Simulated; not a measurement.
Born–Oppenheimer molecular dynamics of CH4 + H2 (7 atoms, charge 0, multiplicity 1). It goes on from the last frame of an earlier run, with new velocities.

These are results of RKS B3LYP/6-31G*, not measurements.

```
ensemble                      : NVE (velocity Verlet)
time step                     : 1 fs
steps asked                   : 266
starting velocities drawn for : 400 K
masses                        : H 3.016 u
seed                          : 586102
```

First frame:

```xyz
7
Properties=species:S:1:pos:R:3
C -0.026 0.100 -1.233
H -0.886 -0.210 -1.863
H 0.750 -0.634 -1.490
H -0.271 -0.012 -0.159
H 0.282 1.088 -1.407
H 0.075 -0.742 2.960
H -0.607 -0.936 3.294
```

Problem. What does the run give?

Solution. The run went to its last step.

```
steps done                                               : 266
time covered                                             : 266 fs
mean temperature over the second half                    : 293 K
spread of the potential energy over the second half      : 8.8 meV per atom
mean potential energy of the second half above the start : 10.1 meV per atom
```

The conserved energy stayed within 0.81 meV per atom of its start (net change -0.1 meV per atom), so the integration is sound. A run of 0.27 ps of so small a system gives no equilibrium averages.

Problem. What happens to the structure?

Solution. The same pairs are bonded in the first frame and the last. Pairs count as bonded within 1.25 times the sum of covalent radii (0.12 Å more for H–H). Another seed would give other details.

Problem. How do temperature and energy run in time?

Solution. 
```json
{"time (fs)": "0.0", "T (K)": "400", "potential energy less start (eV)": "0.000", "conserved less start (meV/atom)": "0.00"}
{"time (fs)": "22.0", "T (K)": "327", "potential energy less start (eV)": "0.048", "conserved less start (meV/atom)": "0.09"}
{"time (fs)": "44.0", "T (K)": "186", "potential energy less start (eV)": "0.142", "conserved less start (meV/atom)": "0.54"}
{"time (fs)": "66.0", "T (K)": "407", "potential energy less start (eV)": "-0.006", "conserved less start (meV/atom)": "-0.19"}
{"time (fs)": "88.0", "T (K)": "212", "potential energy less start (eV)": "0.125", "conserved less start (meV/atom)": "0.52"}
{"time (fs)": "110.0", "T (K)": "363", "potential energy less start (eV)": "0.025", "conserved less start (meV/atom)": "0.14"}
{"time (fs)": "132.0", "T (K)": "441", "potential energy less start (eV)": "-0.028", "conserved less start (meV/atom)": "-0.29"}
{"time (fs)": "154.0", "T (K)": "132", "potential energy less start (eV)": "0.178", "conserved less start (meV/atom)": "0.68"}
{"time (fs)": "176.0", "T (K)": "332", "potential energy less start (eV)": "0.044", "conserved less start (meV/atom)": "-0.04"}
{"time (fs)": "198.0", "T (K)": "242", "potential energy less start (eV)": "0.105", "conserved less start (meV/atom)": "0.40"}
{"time (fs)": "220.0", "T (K)": "243", "potential energy less start (eV)": "0.106", "conserved less start (meV/atom)": "0.58"}
{"time (fs)": "242.0", "T (K)": "465", "potential energy less start (eV)": "-0.043", "conserved less start (meV/atom)": "-0.18"}
{"time (fs)": "264.0", "T (K)": "203", "potential energy less start (eV)": "0.132", "conserved less start (meV/atom)": "0.67"}
```

The run took 2.5 min on 1 thread of Intel(R) Xeon(R) Platinum 8375C CPU @ 2.90GHz (Ice Lake), with other jobs on the host, peak memory 0.093 GiB.
